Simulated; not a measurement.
Gas-phase electronic energies from the program, PBE0-D4/def2-TZVP geometries. CCSD(T)/CBS is the MP2 limit (def2-TZVPP, def2-QZVPP) plus CCSD(T) − MP2 in def2-TZVPP, frozen cores. This one scheme is used for every species. DFT in def2-TZVPP. One conformer a species, not always the lowest.

`CCCCS` + H₂O → `OCS` + `CCC`  (formal hydrolysis of a C–C bond)

`CCCCS`:

```xyz
15

C    -2.100   -0.379    0.451
C    -0.608   -0.651    0.530
C     0.206    0.282   -0.355
C     1.695    0.015   -0.268
S     2.707    1.050   -1.356
H    -2.332    0.642    0.765
H    -2.666   -1.060    1.091
H    -2.468   -0.500   -0.571
H    -0.269   -0.554    1.568
H    -0.406   -1.689    0.241
H     0.008    1.322   -0.068
H    -0.116    0.187   -1.397
H     1.920   -1.008   -0.583
H     2.054    0.115    0.759
H     2.375    2.229   -0.806
```

H₂O:

Z-matrix (Å, degrees):
```
O
H 1 0.960
H 1 0.960 2 105.1
```

`OCS`:

Cartesian coordinates in Å:
```
O 0.467 -0.618 -0.972
C 0.133 -0.148 0.309
S -1.572 0.407 0.352
H 1.396 -0.869 -0.967
H 0.182 -0.940 1.066
H 0.787 0.671 0.624
H -1.393 1.497 -0.413
```

`CCC`:

Z-matrix (Å, degrees):
```
C
C 1 1.519
H 1 1.094 2 111.1
H 1 1.094 2 111.1 3 119.5
H 1 1.093 2 111.7 3 -120.3
C 2 1.519 1 112.7 3 -59.7
H 2 1.095 1 109.5 3 178.2
H 2 1.095 1 109.5 3 62.4
H 6 1.094 2 111.0 1 59.7
H 6 1.093 2 111.7 1 -180.0
H 6 1.094 2 111.1 1 -59.7
```

```csv
level,ΔE (kcal/mol),difference from CCSD(T)/CBS
LDA (SPW92),11.8,-2.7
B97M-V,11.4,-3.1
PBE0-D4,12.4,-2.1
r2SCAN0-D4,12.5,-2.0
CAM-B3LYP-D4,11.1,-3.4
r2SCAN0,12.0,-2.5
SCS-MP2/def2-TZVPP,13.6,-0.9
CCSD(T)/def2-TZVPP,13.5,-1.0
HF/def2-QZVPP,9.8,-4.7
CCSD/CBS(def2),14.1,-0.4
CCSD(T)/CBS,14.5,0
```

Largest T1 diagnostic among the species: 0.011.

From BLYP to BHLYP (50 % exact exchange), in def2-TZVPP and without D4, ΔE moves by +2.1 kcal/mol. At CCSD(T), def2-SVP lies −3.0 kcal/mol from the extrapolated value and def2-TZVPP −1.0 kcal/mol.

CCSD(T)/CBS has its own doubt, a few kJ/mol and more with outer-core shells, so smaller differences from it don't rank the levels.

Wall-clock times of runs on species here (3 to 15 atoms): CCSD(T)/def2-QZVPP single point, 1.4 s on 2 threads; PBE0-D4/def2-TZVPP single point (4 runs), 0.2 to 4.6 s each on 2 to 4 threads; B3LYP-D4/def2-TZVPP single point (4 runs), 0.25 to 8 s each on 2 to 4 threads; B97M-V/def2-TZVPP single point (4 runs), 0.55 to 15 s each on 2 to 4 threads; MP2/def2-QZVPP single point (3 runs), 7.5 to 45 s each on 2 to 4 threads; PBE0-D4/def2-TZVP vibrational analysis (4 runs), 0.8 s to 4.7 min each on 2 to 4 threads. They ran on Arm Neoverse V1 or Intel Xeon Platinum 8488C (where recorded). Some hosts were shared with other jobs. The program was a development build.
